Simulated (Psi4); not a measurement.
# C2H2FO− (SMILES C=C([O-])F): B3LYP/aug-pcseg-2 (density fitting, sweep point 3)

What is the vertical ionisation energy of C2H2FO− at B3LYP/aug-pcseg-2 (density fitting, sweep point 3)? 

The results are computed with Psi4 1.11.

**1. The system as given**

C2H2FO− has 6 atoms, charge -1, and is taken as a singlet. SMILES: `C=C([O-])F`. Geometry: relaxed at GFN2-xTB.

Bond lengths: C1–C2 1.341 Å, C2–O3 1.223 Å, C2–F4 1.506 Å, C1–H5 1.075 Å, C1–H6 1.077 Å. Angles: C1–C2–O3 136.6°, C1–C2–F4 110.1°, O3–C2–F4 113.3°, C2–C1–H5 121.9°, C2–C1–H6 119.9°, H5–C1–H6 118.2°.

**2. A single-point energy at B3LYP/aug-pcseg-2 (density fitting, sweep point 3)**

c2h2fo.inp reads:

```
memory 1.6 GB

molecule geom {
  -1 1
  C     -0.55293386     1.21660568    -0.31632126
  C      0.44504940    -0.93560340     0.57562947
  O      0.95693841    -1.81725513     2.65022751
  F      1.08203828    -2.68301425    -1.57763786
  H     -0.81250664     1.53424974    -2.30673199
  H     -1.11856669     2.68503626     0.97483412
  units au
  symmetry c1
}

set puream true
set scf_type df
set dft_radial_points 99
set dft_spherical_points 590

energy("b3lyp/aug-pcseg-2")
```

Started as:

```console
psi4 c2h2fo.inp c2h2fo.out -n 1
```

c2h2fo.out:

```text
[...]
  Running in c1 symmetry.
[...]
  Nuclear repulsion =  108.874243543390861
[...]
  Multiplicity = 1
[...]
  Nalpha       = 16
  Nbeta        = 16
[...]
    Number of basis functions: 230
[...]
   @DF-RKS iter   1:  -252.18532704861474   -3.45200e-01   4.25857e-03 DIIS/ADIIS
[...]
   @DF-RKS iter  10:  -252.62578897159216   -3.71834e-07   8.59332e-07 DIIS
[...]
    Orbital Energies [Eh]
    ---------------------
    Doubly Occupied:
       1A    -24.434448     2A    -18.886508     3A    -10.077487
       4A     -9.939877     5A     -0.948770     6A     -0.810451
       7A     -0.530459     8A     -0.343282     9A     -0.276803
      10A     -0.251069    11A     -0.229281    12A     -0.200095
      13A     -0.165727    14A     -0.145549    15A     -0.080155
      16A     -0.006624
[...]
  @DF-RKS Final Energy:  -252.62578897159216
   => Energetics <=
    Nuclear Repulsion Energy =            108.8742435433908611
    One-Electron Energy =                -570.4103994228979673
    Two-Electron Energy =                 233.8803524229501534
    DFT Exchange-Correlation Energy =     -24.9699855150352406
    Empirical Dispersion Energy =           0.0000000000000000
    VV10 Nonlocal Energy =                  0.0000000000000000
    Total Energy =                       -252.6257889715921578
[...]
 Multipole Moments:
 ------------------------------------------------------------------------------------
     Multipole            Electronic (a.u.)      Nuclear  (a.u.)        Total (a.u.)
 ------------------------------------------------------------------------------------
 L = 1.  Multiply by 2.5417464519 to convert [e a0] to [Debye]
 Dipole X            :          1.7039958           -1.7606627           -0.0566669
 Dipole Y            :         -3.9397644            4.0160394            0.0762750
 Dipole Z            :         -0.4054375            0.0183335           -0.3871039
 Magnitude           :                                                    0.3985956
[...]
```

Run time: 64 s. Hardware: 1 thread of Intel Xeon Platinum 8488C (Sapphire Rapids), shared host; peak memory 1.1 GiB.

**3. Doublet neutral C2H2FO at the same level**

c2h2fo.inp reads:

```
memory 1.6 GB

molecule {
  0 2
  C     -0.55293386     1.21660568    -0.31632126
  C      0.44504940    -0.93560340     0.57562947
  O      0.95693841    -1.81725513     2.65022751
  F      1.08203828    -2.68301425    -1.57763786
  H     -0.81250664     1.53424974    -2.30673199
  H     -1.11856669     2.68503626     0.97483412
  units au
  symmetry c1
}

set {
  reference            uks
  puream               true
  scf_type             df
  dft_radial_points    99
  dft_spherical_points 590
  maxiter              150
}

energy('b3lyp/aug-pcseg-2')
print_variables()
```

Started as:

```console
psi4 c2h2fo.inp c2h2fo.out -n 1
```

c2h2fo.out:

```text
[...]
  Running in c1 symmetry.
[...]
  Nuclear repulsion =  108.874243543390861
[...]
  Multiplicity = 2
[...]
  Nalpha       = 16
  Nbeta        = 15
[...]
    Number of basis functions: 230
[...]
   @DF-UKS iter   1:  -252.33512405070320   -4.94997e-01   2.95324e-03 DIIS/ADIIS
[...]
   @DF-UKS iter  10:  -252.53000685616058   -2.89958e-07   5.15299e-07 DIIS
[...]
   @S^2 Observed:                7.640283929E-01
[...]
    Orbital Energies [Eh]
    ---------------------
    Alpha Occupied:
       1A    -24.665516     2A    -19.180520     3A    -10.348570
       4A    -10.258889     5A     -1.180845     6A     -1.086980
       7A     -0.831849     8A     -0.604573     9A     -0.543827
      10A     -0.518085    11A     -0.489960    12A     -0.463416
      13A     -0.398686    14A     -0.395645    15A     -0.341936
      16A     -0.318830
    Alpha Virtual:
      17A     -0.019675    18A     -0.014040    19A      0.008194
      20A      0.014515    21A      0.025744    22A      0.036087
      23A      0.046391    24A      0.053128    25A      0.053983
[...]
  @DF-UKS Final Energy:  -252.53000685616058
   => Energetics <=
    Nuclear Repulsion Energy =            108.8742435433908611
    One-Electron Energy =                -562.2522363807399870
    Two-Electron Energy =                 225.5797310445914263
    DFT Exchange-Correlation Energy =     -24.7317450634029150
    Empirical Dispersion Energy =           0.0000000000000000
    VV10 Nonlocal Energy =                  0.0000000000000000
    Total Energy =                       -252.5300068561605826
[...]
 Multipole Moments:
 ------------------------------------------------------------------------------------
     Multipole            Electronic (a.u.)      Nuclear  (a.u.)        Total (a.u.)
 ------------------------------------------------------------------------------------
 L = 1.  Multiply by 2.5417464519 to convert [e a0] to [Debye]
 Dipole X            :          1.1552055           -1.7606627           -0.6054572
 Dipole Y            :         -2.6778209            4.0160394            1.3382184
 Dipole Z            :         -0.3231968            0.0183335           -0.3048633
 Magnitude           :                                                    1.5001162
[...]
```

It took 1.8 min on 1 thread of Intel Xeon Platinum 8488C (Sapphire Rapids), shared host; peak memory 1.1 GiB.

**4. Results**

Level: B3LYP/aug-pcseg-2 (density fitting, sweep point 3).

| quantity | value |
| --- | --- |
| singlet C2H2FO−: total energy | -252.62579 Eh |
| singlet C2H2FO−: HOMO energy | -0.18 eV |
| singlet C2H2FO−: LUMO energy | 2.79 eV |
| singlet C2H2FO−: HOMO–LUMO gap (to an unbound level, set by the basis) | 2.97 eV |
| doublet neutral C2H2FO: total energy | -252.53001 Eh |
| doublet neutral C2H2FO: dipole moment | 3.81 D |
| doublet neutral C2H2FO: HOMO energy (highest over α and β) | -8.68 eV |
| doublet neutral C2H2FO: LUMO energy (lowest over α and β) | -5.10 eV |
| doublet neutral C2H2FO: ⟨S²⟩ | 0.764 |
| vertical detachment energy (to the doublet neutral) | 2.606 eV |

In words: Removing an electron at fixed nuclei costs 2.61 eV (251 kJ/mol). The negative HOMO energy of the first species, 0.18 eV, lies 2.43 eV below that difference.
